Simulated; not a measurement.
Input (PBE0/def2-TZVP):

Input:
```yaml
crystal:
  periodic: [false, false, false]
  atoms:
    - {symbol: C, position_ang: [-0.97165697, -0.65156654, -0.00520927]}
    - {symbol: C, position_ang: [0.00620844, 0.49447777, 0.00506174]}
    - {symbol: H, position_ang: [-0.45337239, -1.61395950, -0.01586483]}
    - {symbol: H, position_ang: [-1.61078508, -0.57064172, 0.87489567]}
    - {symbol: H, position_ang: [-1.61344761, -0.55262858, -0.88152790]}
    - {symbol: O, position_ang: [1.18378704, 0.45997030, 0.00292278]}
basis:
  gaussian:
    orbitals: def2-TZVP
hamiltonian:
  xc: {name: PBE0}
magnetization: {spin_polarized: true, initial_magnetization: 1}
relax: {f_tol: 0.003, max_steps: 100}
```

End of the output:

```
mean field: 0.35 GiB planned
mean field evaluation 32: about -4165.1255 eV, gradient 9.9e-6 eV
mean field -4165.12552956 eV, -153.0655399877 hartree, gradient 9.9e-6 eV, S^2 0.753389; 0 other end points of the search recorded, 0 dependent functions left out
the calculation of the forces begins
reference -4165.12555312 eV, -153.0655408537 hartree; 12, 11 occupied and 99, 100 virtual orbitals, 643 factors
relax step   3: F+E_penalty+E_count = -4165.12552956 eV  Δ(F+E_penalty+E_count) = -2.996e-4 eV  max|allowed force component| = 2.675e-2 eV/Å  Δτ_max = 0.0030 Å  (38 SCF iters, accepted)
these checks for a lower state are left out or cut short: starts, cluster_reference, orbital_swaps, neighbouring_geometries, increment
integrals: 0.02 GiB planned
643 factors; their error is unknown
mean field: 0.35 GiB planned
mean field -4165.12556758 eV, -153.0655413852 hartree, gradient 1.0e-5 eV, S^2 0.753389; 0 other end points of the search recorded, 0 dependent functions left out
the calculation of the forces begins
reference -4165.12559115 eV, -153.0655422513 hartree; 12, 11 occupied and 99, 100 virtual orbitals, 643 factors
relax step   4: F+E_penalty+E_count = -4165.12556758 eV  Δ(F+E_penalty+E_count) = -3.803e-5 eV  max|allowed force component| = 9.776e-3 eV/Å  Δτ_max = 0.0015 Å  (38 SCF iters, accepted)
these checks for a lower state are left out or cut short: starts, cluster_reference, orbital_swaps, neighbouring_geometries, increment
integrals: 0.02 GiB planned
643 factors; their error is unknown
mean field: 0.35 GiB planned
mean field -4165.12556916 eV, -153.0655414430 hartree, gradient 1.0e-5 eV, S^2 0.753389; 0 other end points of the search recorded, 0 dependent functions left out
the calculation of the forces begins
reference -4165.12559273 eV, -153.0655423092 hartree; 12, 11 occupied and 99, 100 virtual orbitals, 643 factors
relax step   5: F+E_penalty+E_count = -4165.12556916 eV  Δ(F+E_penalty+E_count) = -1.573e-6 eV  max|allowed force component| = 7.542e-3 eV/Å  Δτ_max = 0.0016 Å  (38 SCF iters, accepted)
these checks for a lower state are left out or cut short: starts, cluster_reference, orbital_swaps, neighbouring_geometries, increment
integrals: 0.02 GiB planned
643 factors; their error is unknown
mean field: 0.35 GiB planned
mean field -4165.12557214 eV, -153.0655415527 hartree, gradient 8.5e-5 eV, S^2 0.753389; 0 other end points of the search recorded, 0 dependent functions left out
the calculation of the forces begins
reference -4165.12559571 eV, -153.0655424190 hartree; 12, 11 occupied and 99, 100 virtual orbitals, 643 factors
relax step   6: F+E_penalty+E_count = -4165.12557214 eV  Δ(F+E_penalty+E_count) = -2.986e-6 eV  max|allowed force component| = 1.138e-3 eV/Å  Δτ_max = 0.0005 Å  (26 SCF iters, accepted)
integrals: 0.02 GiB planned
643 factors; their error is unknown
mean field: 0.35 GiB planned
mean field evaluation 64: about -4165.1220 eV, gradient 1.2e-1 eV
mean field -4165.12557214 eV, -153.0655415527 hartree, gradient 8.5e-5 eV, S^2 0.753389; 1 other end points of the search recorded, 0 dependent functions left out
the calculation of the forces begins
reference -4165.12559571 eV, -153.0655424190 hartree; 12, 11 occupied and 99, 100 virtual orbitals, 643 factors
Total energy: -4165.12559571 eV, -153.0655424190 hartree
Atom 0 at    -0.968321    -0.650864    -0.005207 Å, force     0.000542    -0.000040    -0.000001 eV/Å
Atom 1 at     0.004138     0.487286     0.004991 Å, force    -0.001138     0.000615     0.000008 eV/Å
Atom 2 at    -0.453457    -1.615841    -0.015884 Å, force    -0.000082    -0.000194    -0.000002 eV/Å
Atom 3 at    -1.609140    -0.567600     0.874671 Å, force     0.000362     0.000156     0.000144 eV/Å
Atom 4 at    -1.611801    -0.549592    -0.881246 Å, force     0.000361     0.000159    -0.000142 eV/Å
Atom 5 at     1.179314     0.462263     0.002953 Å, force    -0.000046    -0.000694    -0.000007 eV/Å
Dipole moment:    -0.448745    -0.294198    -0.002337 e Å
```

It need not be the lowest isomer of its formula.
